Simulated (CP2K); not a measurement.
# C3H8O (1-propanol): r2SCAN/cc-pVDZ

What is the energy change on altering one bond length of C3H8O (1-propanol) at r2SCAN/cc-pVDZ? 

The results are computed with CP2K 2026.2.

## 1. The molecule

C3H8O has 12 atoms, charge 0, and is taken as a singlet. SMILES: `CCCO`. The shape is that of a PBE0-D4/def2-TZVP optimisation. This is one conformer, not always the lowest.

Bond lengths: C1–C2 1.519 Å, C2–C3 1.516 Å, C3–O4 1.412 Å, C1–H5 1.094 Å, C1–H6 1.092 Å, C1–H7 1.093 Å, C2–H8 1.097 Å, C2–H9 1.094 Å, C3–H10 1.101 Å, C3–H11 1.094 Å, O4–H12 0.961 Å. Some angles: C1–C2–C3 112.3°, C2–C3–O4 113.3°, C1–C2–H8 109.7°, C1–C2–H9 110.5°, C3–C2–H8 109.0°, C3–C2–H9 108.6°, C2–C1–H5 111.3°, C2–C1–H6 111.4°, C2–C1–H7 111.1°, C2–C3–H10 109.8°.

## 2. A single-point energy at r2SCAN/cc-pVDZ

Contents of mol.inp:

```
&GLOBAL
  PROJECT mol
  RUN_TYPE ENERGY
  PRINT_LEVEL MEDIUM
&END GLOBAL
&FORCE_EVAL
  METHOD QS
  &DFT
    BASIS_SET_FILE_NAME ./cc_pvdz.basis
    POTENTIAL_FILE_NAME POTENTIAL
    &QS
      METHOD GAPW
      EPS_DEFAULT 1.0E-10
    &END QS
    &MGRID
      CUTOFF 280
      REL_CUTOFF 50
      NGRIDS 4
    &END MGRID
    &POISSON
      PERIODIC NONE
      POISSON_SOLVER MULTIPOLE
    &END POISSON
    &SCF
      SCF_GUESS ATOMIC
      EPS_SCF 1.0E-07
      MAX_SCF 100
      ADDED_MOS 5
      &DIAGONALIZATION
        ALGORITHM STANDARD
      &END DIAGONALIZATION
      &MIXING
        METHOD DIRECT_P_MIXING
        ALPHA 0.4
      &END MIXING
    &END SCF
    &XC
      &XC_FUNCTIONAL
        &MGGA_X_R2SCAN
        &END MGGA_X_R2SCAN
        &MGGA_C_R2SCAN
        &END MGGA_C_R2SCAN
      &END XC_FUNCTIONAL
    &END XC
    &PRINT
      &MOMENTS
        PERIODIC F
        REFERENCE COM
        MAX_MOMENT 1
      &END MOMENTS
      &MO ON
        ENERGIES T
        OCCUPATION_NUMBERS T
        NDIGITS 6
        &EACH
          QS_SCF 0
        &END EACH
        ADD_LAST NUMERIC
      &END MO
      &LOWDIN ON
      &END LOWDIN
      &HIRSHFELD OFF
      &END HIRSHFELD
    &END PRINT
  &END DFT
  &SUBSYS
    &CELL
      ABC 10.3 11.1 9.5
      PERIODIC NONE
    &END CELL
    &COORD
      C      4.210950     6.848850     4.420000
      C      5.018150     5.823450     5.197300
      C      5.982150     5.058650     4.312000
      O      6.782750     4.138250     5.022400
      H      3.623950     6.375750     3.627900
      H      3.517250     7.385750     5.069700
      H      4.863550     7.589150     3.949100
      H      4.340350     5.111750     5.685600
      H      5.588250     6.308950     5.995500
      H      5.427550     4.557050     3.504500
      H      6.680750     5.752250     3.835500
      H      6.202050     3.510850     5.460500
    &END COORD
    &KIND C
      BASIS_SET cc-pVDZ
      POTENTIAL ALL
      LEBEDEV_GRID 194
      RADIAL_GRID 100
    &END KIND
    &KIND O
      BASIS_SET cc-pVDZ
      POTENTIAL ALL
      LEBEDEV_GRID 194
      RADIAL_GRID 100
    &END KIND
    &KIND H
      BASIS_SET cc-pVDZ
      POTENTIAL ALL
      LEBEDEV_GRID 194
      RADIAL_GRID 100
    &END KIND
  &END SUBSYS
&END FORCE_EVAL
```

Launch:

```
$ OMP_NUM_THREADS=1 cp2k.psmp -i mol.inp -o mol.out
```

The log of the run:

```text
CP2K| version string:                                       CP2K version 2026.2
[...]
 GLOBAL| Method name                                                        CP2K
[...]
 GLOBAL| Run type                                                         ENERGY
[...]
 DFT| Spin restricted Kohn-Sham (RKS) calculation                            RKS
 DFT| Multiplicity                                                             1
[...]
 DFT| Charge                                                                   0
[...]
 FUNCTIONAL| MGGA_X_R2SCAN:
[...]
 FUNCTIONAL| MGGA_C_R2SCAN:
[...]
 QS| Method:                                                                GAPW
[...]
 QS| Density cutoff [a.u.]:                                                140.0
[...]
 QS| Relative density cutoff [a.u.]:                                        25.0
[...]
                             - Atoms:                                         12
[...]
                             - Spherical basis functions:                     96
[...]
 Number of electrons:                                                         34
[...]
     1 P_Mix/Diag. 0.40E+00    1.6     0.69948774      -194.7914116056 -1.95E+02
[...]
    14 DIIS/Diag.  0.12E-06    1.8     0.00000009      -194.2414014600  8.43E-11
  *** SCF run converged in    14 steps ***
[...]
  Overlap energy of the core charge distribution:               0.00000562983995
  Self energy of the core charge distribution:               -171.53215175597731
  Core Hamiltonian energy:                                    -24.23624986483767
  Hartree energy:                                              61.00459996531719
  Exchange-correlation energy:                                -12.04796330436640
[...]
                     Mulliken Population Analysis
 #  Atom  Element  Kind  Atomic population                           Net charge
       1     C        1          6.069721                             -0.069721
       2     C        1          6.111551                             -0.111551
       3     C        1          5.853246                              0.146754
       4     O        2          8.294255                             -0.294255
       5     H        3          0.966506                              0.033494
       6     H        3          0.966020                              0.033980
       7     H        3          0.963539                              0.036461
       8     H        3          0.985328                              0.014672
       9     H        3          0.968829                              0.031171
      10     H        3          0.993764                              0.006236
      11     H        3          0.969840                              0.030160
      12     H        3          0.857401                              0.142599
[...]
  Dipole moment [Debye]
    X= -0.1537464E+01 Y= -0.1061118E-01 Z=  0.1107063E+00  Total=      1.5414811
 ENERGY| Total FORCE_EVAL ( QS ) energy [hartree]           -194.241401459992574
[...]
```

It took 26 s on 1 thread of Arm Neoverse V1, shared host; peak memory 0.64 GiB.

## 3. The distorted shape, same level

Contents of run.inp:

```
&GLOBAL
   PROJECT_NAME run
   RUN_TYPE ENERGY
   PRINT_LEVEL MEDIUM
&END GLOBAL

&FORCE_EVAL
   METHOD Quickstep
   &DFT
      BASIS_SET_FILE_NAME ./cc_pvdz.basis
      POTENTIAL_FILE_NAME POTENTIAL
      CHARGE 0
      MULTIPLICITY 1
      ! Quickstep
      &QS
         METHOD GAPW
         EPS_DEFAULT 1.0E-10
      &END QS
      ! plane-wave cutoff in Ry
      &MGRID
         CUTOFF 280
         REL_CUTOFF 50
         NGRIDS 4
      &END MGRID
      ! no periodic images
      &POISSON
         PERIODIC NONE
         POISSON_SOLVER MULTIPOLE
      &END POISSON
      &SCF
         SCF_GUESS ATOMIC
         EPS_SCF 1.0E-07
         MAX_SCF 100
         ADDED_MOS 3
         &DIAGONALIZATION
            ALGORITHM STANDARD
         &END DIAGONALIZATION
         &MIXING
            METHOD BROYDEN_MIXING
            ALPHA 0.3
            NBUFFER 8
         &END MIXING
      &END SCF
      &XC
         &XC_FUNCTIONAL
            &MGGA_X_R2SCAN
            &END MGGA_X_R2SCAN
            &MGGA_C_R2SCAN
            &END MGGA_C_R2SCAN
         &END XC_FUNCTIONAL
      &END XC
      ! extra output
      &PRINT
         &MOMENTS
            PERIODIC F
            REFERENCE COM
            MAX_MOMENT 1
         &END MOMENTS
         &MO ON
            ENERGIES T
            OCCUPATION_NUMBERS T
            NDIGITS 6
            &EACH
               QS_SCF 0
            &END EACH
            ADD_LAST NUMERIC
         &END MO
         &LOWDIN ON
         &END LOWDIN
         &HIRSHFELD OFF
         &END HIRSHFELD
      &END PRINT
   &END DFT
   ! structure
   &SUBSYS
      ! vacuum box
      &CELL
         ABC [angstrom] 10.3 11.6 9.5
         PERIODIC NONE
      &END CELL
      &COORD
         C     -0.504541     1.641119    -0.600980
         C      0.302659     0.615719     0.176320
         C      1.266659    -0.149081    -0.708980
         O      2.067259    -1.069481     0.001420
         H     -1.091541     1.168019    -1.393080
         H     -1.198241     2.178019     0.048720
         H      0.148059     2.381419    -1.071880
         H     -0.375141    -0.095981     0.664620
         H      0.872759     1.101219     0.974520
         H      0.712059    -0.650681    -1.516480
         H      1.965259     0.544519    -1.185480
         H      1.022000    -2.198800     0.790000
      &END COORD
      &TOPOLOGY
         &CENTER_COORDINATES
         &END CENTER_COORDINATES
      &END TOPOLOGY
      &KIND C
         BASIS_SET cc-pVDZ
         POTENTIAL ALL
         LEBEDEV_GRID 194
         RADIAL_GRID 100
      &END KIND
      &KIND O
         BASIS_SET cc-pVDZ
         POTENTIAL ALL
         LEBEDEV_GRID 194
         RADIAL_GRID 100
      &END KIND
      &KIND H
         BASIS_SET cc-pVDZ
         POTENTIAL ALL
         LEBEDEV_GRID 194
         RADIAL_GRID 100
      &END KIND
   &END SUBSYS
&END FORCE_EVAL
```

Launch:

```
$ OMP_NUM_THREADS=1 cp2k.psmp run.inp > run.out
```

The log of the run, cut to the lines that bear on the results:

```text
CP2K| version string:                                       CP2K version 2026.2
[...]
 GLOBAL| Method name                                                        CP2K
[...]
 GLOBAL| Run type                                                         ENERGY
[...]
 DFT| Spin restricted Kohn-Sham (RKS) calculation                            RKS
 DFT| Multiplicity                                                             1
[...]
 DFT| Charge                                                                   0
[...]
 FUNCTIONAL| MGGA_X_R2SCAN:
[...]
 FUNCTIONAL| MGGA_C_R2SCAN:
[...]
 QS| Method:                                                                GAPW
[...]
 QS| Density cutoff [a.u.]:                                                140.0
[...]
 QS| Relative density cutoff [a.u.]:                                        25.0
[...]
                             - Atoms:                                         12
[...]
                             - Spherical basis functions:                     96
[...]
 Number of electrons:                                                         34
[...]
     1 NoMix/Diag. 0.30E+00    1.6     0.69917275      -194.5393826567 -1.95E+02
[...]
    33 Broy./Diag. 0.30E+00    1.9     0.00000003      -194.1112282490  1.06E-07
  *** SCF run converged in    33 steps ***
[...]
  Overlap energy of the core charge distribution:               0.00000557797869
  Self energy of the core charge distribution:               -171.53215175597731
  Core Hamiltonian energy:                                    -24.71949383140788
  Hartree energy:                                              61.44528427006067
  Exchange-correlation energy:                                -11.85813560422176
[...]
                     Mulliken Population Analysis
 #  Atom  Element  Kind  Atomic population                           Net charge
       1     C        1          6.074573                             -0.074573
       2     C        1          6.093255                             -0.093255
       3     C        1          5.841839                              0.158161
       4     O        2          8.348996                             -0.348996
       5     H        3          0.965692                              0.034308
[...]
  Dipole moment [Debye]
    X= -0.1571342E+01 Y=  0.4953222E+00 Z= -0.2082383E+00  Total=      1.6606691
 ENERGY| Total FORCE_EVAL ( QS ) energy [hartree]           -194.111228249046832
[...]
```

Wall time 62 s (1 thread of Arm Neoverse V1, shared host); peak memory 1 GiB.

## 4. Results

Level: r2SCAN/cc-pVDZ.

| quantity | value |
| --- | --- |
| first shape: total energy | -194.24140 Eh |
| first shape: dipole moment | 1.54 D |
| first shape: HOMO energy | -6.09 eV |
| first shape: LUMO energy | 1.72 eV |
| first shape: HOMO–LUMO gap | 7.81 eV |
| distorted shape: total energy | -194.11123 Eh |
| distorted shape: dipole moment | 1.66 D |
| distorted shape: HOMO energy | -5.91 eV |
| distorted shape: LUMO energy | -3.85 eV |
| distorted shape: HOMO–LUMO gap | 2.05 eV |
| energy change with the O4–H12 bond stretched from 0.961 to 1.729 Å | 3.542 eV |

In words: One bond (distorted shape) is far stretched, which a spin-restricted single reference describes badly; a broken-symmetry solution may lie lower. With the O4–H12 bond stretched from 0.961 to 1.729 Å the energy rises by 3.54 eV (82 kcal/mol). The first shape isn't relaxed at this level, so the change isn't measured from a minimum. A restricted reference can't describe the breaking bond well at this length.
